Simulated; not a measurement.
Redistribution: C2H6O + C4H8O2 → C2H6O2 + C4H8O

Species: C2H6O (dimethyl ether) `COC`, singlet; C4H8O2 (2-(vinyloxy)ethanol) `C=COCCO`, singlet; C2H6O2 `COCO`, singlet; C4H8O `C=COCC`, singlet. The partners trade H for OH; both sit on C, so the bond types are kept.

Shapes, held fixed at every level: PBE0-D4/def2-TZVP. Flexible molecules stand in one conformer, not always the lowest. Programs: an electronic-structure code. Electronic energies: no zero-point or thermal term.

```tsv
level	kind	ΔE (kJ/mol)	less CCSD(T)/CBS estimate
HF/def2-TZVPP	Hartree–Fock	-35.1	+0.7
PBE-D4/def2-TZVPP	GGA	-36.8	-1.0
r2SCAN-D4/def2-TZVPP	meta-GGA	-38.0	-2.2
B3LYP-D4/def2-TZVPP	global hybrid	-35.2	+0.6
PBE0-D4/def2-TZVPP	global hybrid	-36.4	-0.6
CCSD/def2-TZVPP	coupled cluster or CI	-35.5	+0.3
CCSD(T)/CBS estimate	coupled cluster or CI	-35.8	0.0
```

The highest level, CCSD(T)/CBS estimate, gives ΔE = -35.8 kJ/mol; the levels span -38.0 to -35.1. The column of differences is taken from that level and isn't an error. No measured value is set beside it here. The CBS estimate extrapolates MP2 from def2-TZVPP and def2-QZVPP and adds CCSD(T) − MP2 in the triple-zeta set, cores frozen.

Run times: 22 of the runs behind this (inputs of 9 to 14 atoms) needed 1.1 s to 3.4 min of wall time each (median 2.7 s), on 2 to 4 threads of AMD EPYC 7R13 or Arm Neoverse V1, plus one NVIDIA H100 GPU for 6 of the runs. The hosts and some GPUs were shared with other jobs. The program was a development build.
